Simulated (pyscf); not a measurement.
PySCF, gas phase, ωB97X-D3(BJ)/def2-SVP geometries. MP2 and CC: frozen core, UHF for open shells. ΔMP2 is the change of the MP2 total energy from the triple- to the quadruple-zeta basis.

SMILES: FC(F)C
```xyz
8

C      0.2298     0.3831    -1.0315
C      0.4202     0.9680     0.3437
F      0.5391     2.3210     0.2626
F     -0.6644     0.6970     1.1193
H      1.0992     0.6127    -1.6640
H     -0.6725     0.8199    -1.4843
H      0.1089    -0.7076    -0.9646
H      1.3135     0.5830     0.8684
```

Problem. List the bond dissociation enthalpies at 298 K of H₃C–CH(F)–F (SMILES CC(F)F) from CCSD(T)/def2-TZVPP + ΔMP2(QZVPP), from the weakest bond up.

Solution. C–C to CH₃• + F–CH•–F: 96.5 kcal/mol; C–H to H₃C–C•(F)–F + H•: 101.0 kcal/mol; C–H to •H₂C–CH(F)–F + H•: 104.8 kcal/mol; C–F to H₃C–CH•–F + F•: 120.6 kcal/mol. Ring and multiple bonds, and those that leave no two simple radicals, are not listed. •H₂C–CH(F)–F lies 5.4 kcal/mol over its isomer H₃C–C•(F)–F, and others may lie lower still (electronic energy, ωB97M-D3(BJ)). Other isomers of H₃C–CH•–F, H₃C–C•(F)–F were not searched in full and may lie lower. The CCSD(T) − MP2 part came from the unnamed code, without density fitting, on the same reference. Left out: the spin-orbit lowering of F.
